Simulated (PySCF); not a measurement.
# C2H4ClF (SMILES CC(F)Cl): MP2/STO-3G

What is the vertical singlet–triplet gap of C2H4ClF at MP2/STO-3G? The job is set up through a Python script.

The calculation is run with PySCF 2.14.0.

2 further runs of the same task are left out: 2 set aside as unsound or not needed.

## Step 1: Starting point

C2H4ClF: 8 atoms, total charge 0, spin state singlet. As SMILES, `CC(F)Cl`. The coordinates come from a PBE0-D4/def2-TZVP relaxation.

Bond lengths: C1–C2 1.499 Å, C2–F3 1.363 Å, C2–Cl4 1.783 Å, C1–H5 1.090 Å, C1–H6 1.092 Å, C1–H7 1.090 Å, C2–H8 1.091 Å. Some angles: C1–C2–F3 110.1°, C1–C2–Cl4 111.1°, F3–C2–Cl4 108.4°, C1–C2–H8 113.3°, F3–C2–H8 107.8°, Cl4–C2–H8 105.8°, C2–C1–H5 110.2°, C2–C1–H6 109.1°, C2–C1–H7 110.0°, H5–C1–H6 109.1°.

## Step 2: A single-point energy at MP2/STO-3G

Contents of input.py:

```python
from pyscf import gto, mp

mol = gto.Mole()
mol.atom = '''
C    0.023800   0.798000  -0.063300
C   -0.053500  -0.682200   0.160900
F    1.025400  -1.104300   0.878600
Cl  -0.081400  -1.566700  -1.387100
H   -0.846800   1.140400  -0.622400
H    0.049700   1.305200   0.903700
H    0.927000   1.044400  -0.622300
H   -0.952100  -0.992000   0.696200
'''
mol.verbose = 3
mol.max_memory = 1860
mol.charge = 0
mol.spin = 0
mol.basis = 'sto-3g'
mol.build()

hf = mol.RHF()
hf.conv_tol = 1e-10
hf.kernel()
if not hf.converged:
    hf = hf.newton().run(hf.mo_coeff, hf.mo_occ)

pt = mp.MP2(hf, frozen=8).run()
e_tot = pt.e_tot
print(f'total energy: {e_tot:.8f} hartree')
```

Run with:

```bash
$ OMP_NUM_THREADS=1 python input.py
```

The log of the run:

```text
converged SCF energy = -629.755877107213
E(RMP2) = -629.88237421992  E_corr = -0.126497112706411
E(SCS-RMP2) = -629.895199510329  E_corr = -0.139322403115669
total energy: -629.88237422 hartree
```

Wall time 0.8 s (1 thread of Arm Neoverse V1, shared host); peak memory 0.12 GiB.

## Step 3: The triplet at the same level

Contents of input.py:

```python
from pyscf import gto, scf, mp

system = gto.M(
    atom='''
C      0.023800     0.798000    -0.063300
C     -0.053500    -0.682200     0.160900
F      1.025400    -1.104300     0.878600
Cl    -0.081400    -1.566700    -1.387100
H     -0.846800     1.140400    -0.622400
H      0.049700     1.305200     0.903700
H      0.927000     1.044400    -0.622300
H     -0.952100    -0.992000     0.696200
''',
    verbose=4,
    basis='sto-3g',
    max_memory=1860,
    spin=2,
)

mf = scf.UHF(system)
mf.conv_tol = 1e-10
mf.kernel()
if not mf.converged:
    mf = mf.newton().run(mf.mo_coeff, mf.mo_occ)

pt = mp.MP2(mf, frozen=8).run()
etot = pt.e_tot
print('E(%s) = %.9f' % ('MP2', etot))
```

Run with:

```bash
$ OMP_NUM_THREADS=1 python input.py
```

The log of the run:

```text
PySCF version 2.14.0

[... 43 lines left out ...]
WARN: HOMO 0.218482479078848 >= LUMO -0.346888514773875
[... 5 lines left out ...]
WARN: HOMO -0.0486145665697921 >= LUMO -0.0761661603043786
[... 86 lines left out ...]
converged SCF energy = -629.445225531876  <S^2> = 2.0068308  2S+1 = 3.0045504
[... 1 line left out ...]
******** <class 'pyscf.mp.ump2.UMP2'> ********
nocc = (np.int64(14), np.int64(12)), nmo = (20, 20)
frozen orbitals 8
E(UMP2) = -629.550593442662  E_corr = -0.105367910785917
E(SCS-UMP2) = -629.561475891006  E_corr = -0.116250359130332
E_corr(same-spin) = -0.0117590005531939
E_corr(oppo-spin) = -0.0936089102327232
E(MP2) = -629.550593443
```

It took 0.86 s on 1 thread of Arm Neoverse V1, shared host; peak memory 0.12 GiB.

## Step 4: Outcome

At MP2/STO-3G, 8 core orbitals frozen:

```
                                                           quantity          value
                                              singlet: total energy  -629.88237 Eh
                      singlet: dipole moment (Hartree–Fock density)         2.44 D
                       singlet: HOMO energy (Hartree–Fock orbitals)      -10.41 eV
                       singlet: LUMO energy (Hartree–Fock orbitals)        9.75 eV
                     singlet: HOMO–LUMO gap (Hartree–Fock orbitals)       20.16 eV
               singlet: correlation energy (8 core orbitals frozen)     -126.5 mEh
                                              triplet: total energy  -629.55059 Eh
                      triplet: dipole moment (Hartree–Fock density)         1.66 D
triplet: HOMO energy (Hartree–Fock orbitals) (highest over α and β)       -2.44 eV
 triplet: LUMO energy (Hartree–Fock orbitals) (lowest over α and β)        0.65 eV
               triplet: correlation energy (8 core orbitals frozen)     -105.4 mEh
                         triplet: ⟨S²⟩ of the reference determinant          2.007
                   vertical energy of the triplet above the singlet       9.028 eV
```

**Reading.** At this shape the triplet lies 9.03 eV (208 kcal/mol) above the singlet. In a minimal basis such a difference can be off by several eV, whatever the method. Mulliken charges (singlet) of the mean-field density run from -0.19 on C1 to +0.15 on C2; they depend strongly on the basis.
